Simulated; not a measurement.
Reaction (substitution at a C–C bond): `C=CCC` + NH₃ → `C=CCN` + CH₄

Calculated with an electronic-structure code (gas phase, PBE0-D4/def2-TZVP geometries, no zero-point term in ΔE). CBS: MP2 limit from def2 TZ/QZ plus the TZ coupled-cluster correction, frozen cores. This one scheme is used for every species. Functionals use def2-TZVPP. B3LYP here is the variant with VWN-RPA as its local correlation; programs differ in this. HSE06 is defined as in plane-wave codes. One conformer a species, not always the lowest.

```tsv
level	ΔE (kJ/mol)
BLYP-D4	29.6
B3LYP-D4	30.9
HSE06-D4	33.4
B2PLYP	32.2
PBE	31.3
HSE06	32.7
MP2/def2-SVP	30.8
CCSD/def2-TZVPP	34.2
```

**Question.** What does CCSD(T)/CBS give? (Estimate.)

**Answer.** The calculation gave: +35.8 kJ/mol. The listed levels differ from it by -6.2, -4.9, -2.4, -3.6, -4.5, -3.1, -5.0, -1.6 kJ/mol.

Largest T1 diagnostic among the species: 0.010.

In def2-TZVPP, CCSD(T) changes the Hartree–Fock value by +4.5 kJ/mol (the triples alone add +0.1 kJ/mol) and MP2 changes it by +7.3 kJ/mol. At CCSD(T), def2-SVP lies −8.0 kJ/mol from the extrapolated value and def2-TZVPP −1.5 kJ/mol.

CCSD(T)/CBS has its own doubt, a few kJ/mol and more with outer-core shells, so smaller differences from it don't rank the levels.

Wall times of runs on species here (4 to 12 atoms): BLYP-D4/def2-TZVPP single point (4 runs), 0.25 to 1.6 s each; PBE0-D4/def2-TZVP vibrational analysis (4 runs), 1.7 s to 1.8 min each. They ran on 2 threads of AMD EPYC 7R13 (where recorded). Some hosts were shared with other jobs. The program was a development build.
